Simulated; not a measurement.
Geometry (Å), basis def2-TZVPD:
```xyz
6

C      0.11024     0.06590     0.32629
C     -0.13743    -0.05230     1.54462
C      0.03001    -0.00055    -1.11926
H      0.00605     0.99817    -1.56054
H      0.86832    -0.56246    -1.53666
H     -0.89127    -0.51405    -1.41267
```

Output of a run of the program:

```
Functional definition: PBE0
integrals: 0.03 GiB planned
675 factors; their error is unknown
mean field: 0.50 GiB planned
mean field evaluation 1: about -3147.2276 eV, gradient 3.1e1 eV
mean field evaluation 2: about -3145.6460 eV, gradient 3.5e1 eV
mean field evaluation 4: about -3151.7776 eV, gradient 1.6e0 eV
mean field evaluation 8: about -3151.7962 eV, gradient 1.1e-1 eV
mean field evaluation 16: about -3151.7951 eV, gradient 1.9e-3 eV
mean field evaluation 32: about -3151.7951 eV, gradient 1.6e-5 eV
mean field -3151.79513567 eV, -115.8263348726 hartree, gradient 1.0e-5 eV, S^2 0.766336; 3 other end points of the search recorded, 0 dependent functions left out
the calculation of the forces begins
reference -3151.79516284 eV, -115.8263358710 hartree; 11, 10 occupied and 127, 128 virtual orbitals, 675 factors
Total energy: -3151.79516284 eV, -115.8263358710 hartree
Atom 0 at     0.110241     0.065902     0.326286 Å, force    -0.073595    -0.036428     0.276663 eV/Å
Atom 1 at    -0.137431    -0.052297     1.544615 Å, force     0.077269     0.036625    -0.396500 eV/Å
Atom 2 at     0.030006    -0.000548    -1.119256 Å, force    -0.028002    -0.013947     0.099649 eV/Å
Atom 3 at     0.006054     0.998172    -1.560538 Å, force     0.008583     0.023085     0.006521 eV/Å
Atom 4 at     0.868321    -0.562463    -1.536658 Å, force     0.024025    -0.004863     0.006949 eV/Å
Atom 5 at    -0.891275    -0.514055    -1.412675 Å, force    -0.008281    -0.004472     0.006718 eV/Å
Dipole moment:     0.113079     0.053164    -0.608686 e Å
```

Question: Write an input that produces this run.

Answer: This is not unique; one that fits is 
Input:
```yaml
crystal:
  periodic: [false, false, false]
  atoms:
    - {symbol: C, position_ang: [0.11024116, 0.06590209, 0.32628565]}
    - {symbol: C, position_ang: [-0.13743074, -0.05229680, 1.54461501]}
    - {symbol: C, position_ang: [0.03000625, -0.00054766, -1.11925553]}
    - {symbol: H, position_ang: [0.00605369, 0.99817219, -1.56053825]}
    - {symbol: H, position_ang: [0.86832098, -0.56246323, -1.53665800]}
    - {symbol: H, position_ang: [-0.89127470, -0.51405474, -1.41267451]}
basis:
  gaussian:
    orbitals: def2-TZVPD
hamiltonian:
  xc: {name: PBE0}
magnetization: {spin_polarized: true, initial_magnetization: 1}
output: {forces: true}
```
